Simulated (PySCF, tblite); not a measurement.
# C₂H₆N₂: deprotonation

Aim: compute the deprotonation of C₂H₆N₂ (`C=NNC`).

Computed with tblite 0.8.0 and PySCF 2.14.0 and routines of our own; the level stands in each step. Atoms count from 0.

## Step 1: The system as given

10 atoms, charge 0, multiplicity 1; geometry from: start built from the parent or by distance geometry.

## Step 2: Relaxing the molecule with GFN2-xTB

The job: settings as JSON, then the geometry in Å.

```
{"job": {"kind": "relax", "xc": "GFN2-xTB", "basis": "xTB"}, "charge": 0, "multiplicity": 1}
C      1.947700     0.154500     0.041600
N      0.818000    -0.487600     0.160300
N     -0.287600     0.249800     0.089900
C     -1.547400    -0.380400     0.419500
H      2.889700    -0.375700     0.124600
H      1.964300     1.244600    -0.151100
H     -0.217300     1.249300     0.312400
H     -2.358900     0.271800     0.163100
H     -1.618500    -1.348600    -0.101100
H     -1.572200    -0.568300     1.524700
```

Run with:

```bash
$ OMP_NUM_THREADS=1 python redox_run.py task.json out
```

This one command runs all jobs of the session in turn.

The log of the run:

```text
step      E/eV     max force
  0    -357.10525    2.565
  1    -357.16461    1.947
  2    -357.19633    0.319
  3    -357.20479    0.261
  4    -357.21538    0.364
  5    -357.22106    0.308
  6    -357.22811    0.193
  7    -357.23326    0.207
  8    -357.24036    0.301
  9    -357.24644    0.326
 10    -357.25128    0.209
 11    -357.25381    0.128
 12    -357.25534    0.096
 13    -357.25669    0.096
 14    -357.25765    0.094
 15    -357.25840    0.079
 16    -357.25917    0.098
 17    -357.25998    0.109
 18    -357.26085    0.100
 19    -357.26189    0.108
 20    -357.26332    0.104
 21    -357.26524    0.136
 22    -357.26699    0.106
 23    -357.26784    0.093
 24    -357.26826    0.078
 25    -357.26861    0.049
 26    -357.26888    0.058
 27    -357.26913    0.047
 28    -357.26933    0.041
 29    -357.26954    0.045
 30    -357.26982    0.065
 31    -357.27020    0.076
 32    -357.27063    0.076
 33    -357.27105    0.075
 34    -357.27147    0.078
 35    -357.27188    0.080
 36    -357.27231    0.072
 37    -357.27268    0.040
 38    -357.27291    0.039
 39    -357.27305    0.033
 40    -357.27318    0.029
 41    -357.27333    0.035
 42    -357.27352    0.036
 43    -357.27370    0.046
 44    -357.27385    0.038
 45    -357.27398    0.038
 46    -357.27416    0.036
 47    -357.27439    0.040
 48    -357.27463    0.038
 49    -357.27482    0.045
 50    -357.27498    0.041
 51    -357.27514    0.039
 52    -357.27535    0.050
 53    -357.27560    0.057
 54    -357.27579    0.039
 55    -357.27590    0.023
 56    -357.27595    0.025
 57    -357.27597    0.015
 58    -357.27599    0.007
```

Step by step: (not every step is listed)

```csv
step,energy from step 0 (eV),largest force (eV/Å)
0,0.0000,2.5648
1,-0.0594,1.9469
2,-0.0911,0.3189
3,-0.0995,0.2611
4,-0.1101,0.3642
5,-0.1158,0.3085
6,-0.1229,0.1933
7,-0.1280,0.2067
8,-0.1351,0.3007
12,-0.1501,0.0962
16,-0.1539,0.0980
20,-0.1581,0.1040
24,-0.1630,0.0777
28,-0.1641,0.0406
32,-0.1654,0.0757
36,-0.1671,0.0717
40,-0.1679,0.0293
44,-0.1686,0.0381
48,-0.1694,0.0376
52,-0.1701,0.0502
53,-0.1703,0.0574
54,-0.1705,0.0392
55,-0.1706,0.0227
56,-0.1707,0.0254
57,-0.1707,0.0149
58,-0.1707,0.0070
```

Close pairs (by a distance rule), those that changed most:

```csv
bond,before (Å),after (Å),change (Å)
C0–N1,1.305,1.264,-0.041
C3–H9,1.121,1.097,-0.024
C3–H7,1.072,1.090,+0.018
C0–H5,1.107,1.092,-0.015
C3–H8,1.102,1.088,-0.014
C0–H4,1.084,1.074,-0.010
N2–C3,1.447,1.439,-0.008
N2–H6,1.026,1.022,-0.005
```

The end geometry stands in the next job.

## Step 3: Vibrational analysis with GFN2-xTB

The job: settings as JSON, then the geometry in Å.

```
{"job": {"kind": "ir", "xc": "GFN2-xTB", "basis": "xTB"}, "charge": 0, "multiplicity": 1}
C      1.933039     0.150289     0.028357
N      0.798292    -0.406439     0.015186
N     -0.320931     0.308009     0.067750
C     -1.522643    -0.381684     0.456749
H      2.797961    -0.475189    -0.090840
H      2.083574     1.226526     0.139068
H     -0.253921     1.292063     0.333687
H     -2.384475     0.110097     0.005157
H     -1.451630    -1.401107     0.084003
H     -1.661501    -0.413255     1.544592
```

The log of the run:

```text
mode    cm-1     km/mol
  1     137.4      4.40
  2     193.5     16.83
  3     299.5      2.43
  4     527.1     16.93
  5     654.8    112.79
  6     741.8      7.69
  7     877.1      8.95
  8     966.8     25.11
  9    1080.3      7.82
 10    1105.2      9.23
 11    1173.7     11.31
 12    1261.4    100.67
 13    1369.6      1.80
 14    1402.3      0.87
 15    1422.2     42.93
 16    1468.7     10.05
 17    1485.6      2.76
 18    1702.5     87.38
 19    2904.4     71.37
 20    2915.2    119.66
 21    3000.4     36.93
 22    3044.8      9.83
 23    3140.5     17.52
 24    3217.7     40.45
ZPE 215.881  H(298)-E 231.864  G(298)-E 144.821 kJ/mol  S 291.94 J/(mol K)
```

The strongest bands and the atoms that carry them (share of the mass-weighted mode):

```csv
cm⁻¹,km/mol,atoms
655,112.8,"H6 64 %, N2 15 %"
1261,100.7,"N1 35 %, N2 24 %, H6 15 %"
1422,42.9,"H5 34 %, H4 29 %, N2 13 %"
1702,87.4,"N1 49 %, C0 47 %"
2904,71.4,H9 92 %
2915,119.7,H5 93 %
3000,36.9,H7 92 %
3218,40.5,H6 94 %
```

## Step 4: Optimising the geometry at PBE0-D3(BJ)/def2-SVP

Settings changed since step 3:

```diff
@@ -1,2 +1,2 @@
-{"job": {"kind": "ir", "xc": "GFN2-xTB", "basis": "xTB"}, "charge": 0, "multiplicity": 1}
+{"job": {"xc": "PBE0", "basis": "def2-SVP", "d3": "d3bj", "grid": 1, "kind": "geom"}, "charge": 0, "multiplicity": 1}
 C      1.933039     0.150289     0.028357
```

The log of the run:

```text
step   0  E = -188.91177742  max force = 0.016946
step   1  E = -188.91284375  max force = 0.001972
step   2  E = -188.91293464  max force = 0.000852
step   3  E = -188.91299057  max force = 0.000637
step   4  E = -188.91299609  max force = 0.000197
optimisation converged
```

It took 28 s on 1 thread of Intel Xeon at 2.50GHz, shared host.

Along the way:

```csv
step,energy from step 0 (eV),largest force component (eV/Å)
0,0.0000,0.8714
1,-0.0290,0.1014
2,-0.0315,0.0438
3,-0.0330,0.0328
4,-0.0332,0.0101
```

Distances of close pairs at the start and the end, largest changes first:

```csv
bond,before (Å),after (Å),change (Å)
C0–H4,1.074,1.093,+0.019
C0–H5,1.092,1.105,+0.013
C0–N1,1.264,1.276,+0.011
C3–H8,1.088,1.099,+0.011
C3–H9,1.097,1.108,+0.011
C3–H7,1.090,1.100,+0.010
N2–C3,1.439,1.437,-0.002
N2–H6,1.022,1.022,+0.001
```

The end geometry stands in the next job.

```csv
at the end point,value
point group (found at 0.08 Å tolerance),C1
"rotational constants (GHz, main isotopes)","39.976, 4.648, 4.331"
dipole moment (D),1.88
```

## Step 5: Harmonic vibrations (C₂H₆N₂): PBE0-D3(BJ)/def2-SVP

The job: settings as JSON, then the geometry in Å.

```
{"job": {"xc": "PBE0", "basis": "def2-SVP", "d3": "d3bj", "grid": 2, "kind": "hessian"}, "charge": 0, "multiplicity": 1}
C      1.942074     0.145478     0.078843
N      0.807004    -0.436314     0.070471
N     -0.312628     0.277831     0.015134
C     -1.523025    -0.371020     0.436899
H      2.842256    -0.474237     0.077076
H      2.056223     1.244839     0.075483
H     -0.236509     1.273753     0.231901
H     -2.388870     0.220858     0.105499
H     -1.579184    -1.360413    -0.037821
H     -1.594499    -0.513339     1.533162
```

The log of the run:

```text
coarse grid: 8016 points
cycle   1  E = -188.8767990485  dE =  3.835e-01  |g| = 2.424e-01  |ddm| = 3.140e+00
cycle   2  E = -188.8830546040  dE = -6.256e-03  |g| = 1.995e-01  |ddm| = 5.734e-01
cycle   3  E = -188.8931855730  dE = -1.013e-02  |g| = 4.133e-02  |ddm| = 2.656e-01
cycle   4  E = -188.8934754100  dE = -2.898e-04  |g| = 1.993e-02  |ddm| = 4.306e-02
cycle   5  E = -188.8935541662  dE = -7.876e-05  |g| = 3.768e-03  |ddm| = 1.777e-02
cycle   6  E = -188.8935567049  dE = -2.539e-06  |g| = 1.955e-03  |ddm| = 5.201e-03
final grid: 76632 points
cycle   7  E = -188.9129861399  dE = -7.488e-06  |g| = 8.604e-03  |ddm| = 1.715e-02
cycle   8  E = -188.9129537319  dE =  3.241e-05  |g| = 1.453e-02  |ddm| = 2.091e-02
cycle   9  E = -188.9130036873  dE = -4.996e-05  |g| = 2.104e-03  |ddm| = 1.342e-02
cycle  10  E = -188.9130048175  dE = -1.130e-06  |g| = 9.838e-05  |ddm| = 1.923e-03
cycle  11  E = -188.9130048192  dE = -1.739e-09  |g| = 3.919e-05  |ddm| = 8.805e-05
cycle  12  E = -188.9130048195  dE = -3.209e-10  |g| = 1.341e-05  |ddm| = 3.883e-05
cycle  13  E = -188.9130048196  dE = -3.701e-11  |g| = 3.305e-06  |ddm| = 1.176e-05
converged SCF energy = -188.9130048196

mode    cm-1
  1     168.7
  2     185.2
  3     335.7
  4     531.7
  5     648.3
  6     782.4
  7     904.1
  8     981.7
  9    1133.7
 10    1151.4
 11    1238.6
 12    1284.7
 13    1419.9
 14    1447.4
 15    1469.5
 16    1482.8
 17    1543.5
 18    1728.0
 19    3007.6
 20    3055.1
 21    3120.2
 22    3175.9
 23    3240.2
 24    3493.6
ZPE 224.479  H(298)-E 240.131  G(298)-E 153.764 kJ/mol  S 289.68 J/(mol K)
```

Wall time 3.1 min (1 thread of Intel Xeon at 2.50GHz, shared host); peak memory 1.4 GiB.

Zero-point energy 224.48 kJ/mol (xTB gave 215.88).

## Step 6: Single point (C2H6N2): wB97X-D3(BJ)/ma-def2-TZVP

Geometry: PBE0-D3(BJ)/def2-SVP.

Settings changed since step 5:

```diff
@@ -1,2 +1,2 @@
-{"job": {"xc": "PBE0", "basis": "def2-SVP", "d3": "d3bj", "grid": 2, "kind": "hessian"}, "charge": 0, "multiplicity": 1}
+{"job": {"kind": "sp", "xc": "wB97X", "basis": "ma-def2-TZVP", "d3": "d3bj", "grid": 2}, "charge": 0, "multiplicity": 1}
 C      1.942074     0.145478     0.078843
```

The log of the run:

```text
coarse grid: 8016 points
cycle   1  E = -189.4134552815  dE =  4.956e-01  |g| = 2.492e-01  |ddm| = 2.196e+00
cycle   2  E = -189.4284261291  dE = -1.497e-02  |g| = 1.191e-01  |ddm| = 3.566e-01
cycle   3  E = -189.4306135153  dE = -2.187e-03  |g| = 6.105e-02  |ddm| = 1.204e-01
cycle   4  E = -189.4313560997  dE = -7.426e-04  |g| = 1.444e-02  |ddm| = 4.108e-02
cycle   5  E = -189.4314080355  dE = -5.194e-05  |g| = 4.343e-03  |ddm| = 1.956e-02
cycle   6  E = -189.4314130942  dE = -5.059e-06  |g| = 1.957e-03  |ddm| = 5.879e-03
final grid: 76632 points
cycle   7  E = -189.4173723549  dE = -3.079e-05  |g| = 2.687e-03  |ddm| = 2.949e-02
cycle   8  E = -189.4173731406  dE = -7.857e-07  |g| = 2.090e-03  |ddm| = 3.409e-03
cycle   9  E = -189.4173740263  dE = -8.857e-07  |g| = 5.234e-04  |ddm| = 1.374e-03
cycle  10  E = -189.4173740881  dE = -6.183e-08  |g| = 1.767e-04  |ddm| = 5.738e-04
cycle  11  E = -189.4173741000  dE = -1.191e-08  |g| = 5.367e-05  |ddm| = 2.823e-04
cycle  12  E = -189.4173741015  dE = -1.457e-09  |g| = 2.936e-05  |ddm| = 1.271e-04
converged SCF energy = -189.4173741015
```

Run time: 18 s. Hardware: 1 thread of Intel Xeon at 2.50GHz, shared host; peak memory 0.63 GiB.

## Step 7: Geometry optimisation with GFN2-xTB

This step treats C2H5N2−, `C=N[N-]C`.

The job: settings as JSON, then the geometry in Å.

```
{"job": {"kind": "relax", "xc": "GFN2-xTB", "basis": "xTB"}, "charge": -1, "multiplicity": 1}
C      1.958300     0.139400     0.073600
N      0.796300    -0.427700     0.047500
N     -0.295200     0.270200     0.018300
C     -1.525500    -0.356400     0.416300
H      2.839000    -0.478100     0.088400
H      2.045200     1.243100     0.066700
H     -2.388400     0.226700     0.094500
H     -1.567700    -1.351400    -0.032800
H     -1.585500    -0.520200     1.531900
```

The log of the run:

```text
step      E/eV     max force
  0    -347.38965    3.375
  1    -347.53312    1.437
  2    -347.56969    0.731
  3    -347.60024    0.577
  4    -347.60869    0.367
  5    -347.61630    0.179
  6    -347.62001    0.225
  7    -347.62719    0.277
  8    -347.63389    0.332
  9    -347.64048    0.335
 10    -347.64594    0.295
 11    -347.65198    0.255
 12    -347.65756    0.222
 13    -347.66230    0.168
 14    -347.66528    0.124
 15    -347.66685    0.109
 16    -347.66807    0.091
 17    -347.66927    0.084
 18    -347.67006    0.066
 19    -347.67055    0.056
 20    -347.67093    0.061
 21    -347.67127    0.042
 22    -347.67148    0.026
 23    -347.67155    0.021
 24    -347.67158    0.016
 25    -347.67160    0.014
 26    -347.67163    0.014
 27    -347.67164    0.014
 28    -347.67166    0.014
 29    -347.67169    0.016
 30    -347.67173    0.017
 31    -347.67177    0.018
 32    -347.67180    0.015
 33    -347.67183    0.017
 34    -347.67188    0.024
 35    -347.67195    0.027
 36    -347.67205    0.027
 37    -347.67214    0.034
 38    -347.67223    0.032
 39    -347.67235    0.031
 40    -347.67255    0.044
 41    -347.67284    0.050
 42    -347.67318    0.052
 43    -347.67355    0.049
 44    -347.67396    0.060
 45    -347.67472    0.073
 46    -347.67326    0.253
 47    -347.67586    0.173
 48    -347.67741    0.075
 49    -347.67785    0.089
 50    -347.67857    0.092
 51    -347.67910    0.070
 52    -347.67977    0.079
 53    -347.68013    0.076
 54    -347.68036    0.028
 55    -347.68042    0.030
 56    -347.68048    0.022
 57    -347.68052    0.014
 58    -347.68053    0.014
 59    -347.68055    0.012
 60    -347.68056    0.012
 61    -347.68060    0.020
 62    -347.68065    0.021
 63    -347.68069    0.015
 64    -347.68072    0.010
 65    -347.68073    0.008
```

Along the way: (not every step is listed)

```csv
step,energy from step 0 (eV),largest force (eV/Å)
0,0.0000,3.3750
1,-0.1435,1.4367
2,-0.1800,0.7315
3,-0.2106,0.5775
4,-0.2190,0.3672
5,-0.2267,0.1790
6,-0.2304,0.2254
7,-0.2375,0.2771
8,-0.2442,0.3318
13,-0.2726,0.1684
18,-0.2804,0.0657
23,-0.2819,0.0206
28,-0.2820,0.0140
33,-0.2822,0.0171
38,-0.2826,0.0322
43,-0.2839,0.0486
48,-0.2878,0.0750
53,-0.2905,0.0758
58,-0.2909,0.0139
60,-0.2909,0.0123
61,-0.2910,0.0198
62,-0.2910,0.0214
63,-0.2910,0.0149
64,-0.2911,0.0100
65,-0.2911,0.0075
```

Distances of close pairs at the start and the end, largest changes first:

```csv
bond,before (Å),after (Å),change (Å)
N1–N2,1.296,1.331,+0.035
C3–H8,1.129,1.108,-0.021
C3–H6,1.090,1.108,+0.018
C3–H7,1.092,1.106,+0.013
C0–H4,1.076,1.086,+0.011
C0–H5,1.107,1.100,-0.007
C0–N1,1.293,1.289,-0.004
N2–C3,1.437,1.440,+0.003
```

The next job starts from the end point, and lists it.

## Step 8: Vibrational analysis with GFN2-xTB

The job: settings as JSON, then the geometry in Å.

```
{"job": {"kind": "ir", "xc": "GFN2-xTB", "basis": "xTB"}, "charge": -1, "multiplicity": 1}
C      1.925616     0.152842    -0.003412
N      0.738286    -0.341322     0.080207
N     -0.292428     0.413281     0.454234
C     -1.494412    -0.379275     0.463053
H      2.721815    -0.517403    -0.314961
H      2.212313     1.192682     0.213960
H     -2.252327     0.040136    -0.227584
H     -1.321968    -1.431837     0.170770
H     -1.960420    -0.383434     1.468119
```

The log of the run:

```text
mode    cm-1     km/mol
  1      78.7      0.38
  2     243.5      1.57
  3     305.3      6.04
  4     539.3      8.60
  5     575.0      7.50
  6     720.6      9.89
  7     943.0     13.17
  8    1064.6     15.81
  9    1073.5      0.84
 10    1114.7     39.74
 11    1311.7     54.68
 12    1379.4    179.05
 13    1434.2    106.62
 14    1490.7      3.92
 15    1522.4     19.71
 16    1595.0    166.17
 17    2694.4    254.87
 18    2744.6    193.68
 19    2754.7    505.96
 20    2784.0    309.19
 21    2957.8    233.87
ZPE 175.415  H(298)-E 191.435  G(298)-E 104.565 kJ/mol  S 291.36 J/(mol K)
```

Which atoms move in the most intense modes:

```csv
cm⁻¹,km/mol,atoms
1379,179.1,"H7 29 %, H8 26 %, H6 25 %, C3 10 %"
1434,106.6,"H4 45 %, H5 30 %"
1595,166.2,"N1 49 %, C0 41 %"
2694,254.9,"H6 46 %, H8 45 %"
2745,193.7,"H7 57 %, H8 17 %, H6 17 %"
2755,506.0,H5 90 %
2784,309.2,"H7 34 %, H8 32 %, H6 31 %"
2958,233.9,H4 92 %
```

(Part 1 of 3 ends here.)
